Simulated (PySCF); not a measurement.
The first ionisation energy along the noble gases

Calculated with PySCF 2.14 from differences of total energies of unrestricted determinants, without spin-orbit coupling. Values in eV. The last column holds reference values (NIST; (s) semi-empirical, (t) theoretical, else measured). Unmarked ones compare directly (S terms, centres of terms, or small fine structure); those marked * lie between the lowest fine-structure levels and include a spin-orbit shift.

```csv
element,configurations,MP2 (valence),SCS-MP2 (valence),MP2 (valence and next inner shell),PBE,PBE0,r2SCAN,reference
"He (def2-QZVPPD, non-relativistic)",1s2 → 1s1,24.415,24.608,n/a,24.468,24.450,24.623,24.587
"Ne (def2-QZVPPD, non-relativistic)",[Ne] → [He] 2s2 2p5,21.688,21.548,21.700,21.650,21.442,21.478,21.597
"Ar (def2-QZVPPD, non-relativistic)",[Ar] → [Ne] 3s2 3p5,15.820,15.730,15.836,15.702,15.712,15.751,15.819
"Kr (def2-QZVPPD, non-relativistic)",[Kr] → [Ar] 3d10 4s2 4p5,14.132,14.061,14.223,14.048,14.092,14.165,14.222
"Xe (def2-QZVPPD with the def2 core potential (28 electrons), ECP)",[Xe] → [Kr] 4d10 5s2 5p5,12.385,12.329,12.534,12.319,12.381,12.415,12.565
"Rn (def2-QZVPPD with the def2 core potential (60 electrons), ECP)",[Rn] → [Xe] 4f14 5d10 6s2 6p5,11.615,11.570,11.810,11.605,11.659,11.660,10.748 *
```

**Question.** Which of these methods has the smallest mean absolute error against the measured values here?

**Answer.** MP2 (valence and next inner shell), with 0.038 eV.

```
                            method  elements  mean error (eV)  mean absolute error (eV)  largest error (eV)
                     MP2 (valence)         5           -0.070                     0.107              -0.180
                 SCS-MP2 (valence)         5           -0.103                     0.111              -0.236
MP2 (valence and next inner shell)         4            0.023                     0.038               0.103
                               PBE         5           -0.121                     0.142              -0.246
                              PBE0         5           -0.142                     0.142              -0.184
                            r2SCAN         5           -0.072                     0.086              -0.151
```

Errors include the incompleteness of the basis and the frozen core.

"Valence" correlates the outer s and p shells and, in groups 3 to 12 and the f block, the outer d or f shell, open or full, or the next shell where the ion has no valence electron left; the wider scheme adds the next inner shell.
